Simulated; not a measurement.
A geometry optimisation was started from the structure below. Formaldehyde (intended: SMILES C=O), positions of C1 and O2 exchanged.

```xyz
4

C      1.1676    -0.2456     0.0056
O      0.0004    -0.0013    -0.0004
H     -0.7765    -0.7834    -0.0107
H     -0.3915     1.0303     0.0055
```
Charge 0, spin multiplicity 1.

Method: frozen-core CCSD(T)/def2-TZVP, restricted.

After 10 energy evaluations the energy has fallen by 19.4 kcal/mol and it keeps the bonding that the shown geometry already has, which is not the intended one. The end point (C2v): minimum.

Final geometry:
```xyz
4

C      1.3863    -0.2941     0.0152
O     -0.1165     0.0247    -0.0003
H     -0.8038    -0.6618    -0.0154
H     -0.4660     0.9312     0.0005
```

Another start of this set ends 162.1 kcal/mol lower at this level (the intended structure, SMILES C=O; C2v). The log notes that the restricted HF determinant, a minimum among restricted ones, is lowered by spin polarisation, as is common in HF with low-lying triplets, stretched bonds or diradicals. Bonds are judged by distance (1.2 times the sum of covalent radii, 1.32 for bridging hydrogen, 1.5 where pieces are held stiffly; atoms across a flat four-ring of two O, N, S or halogen bridges, and doubly bridged s-block atoms, are not joined).
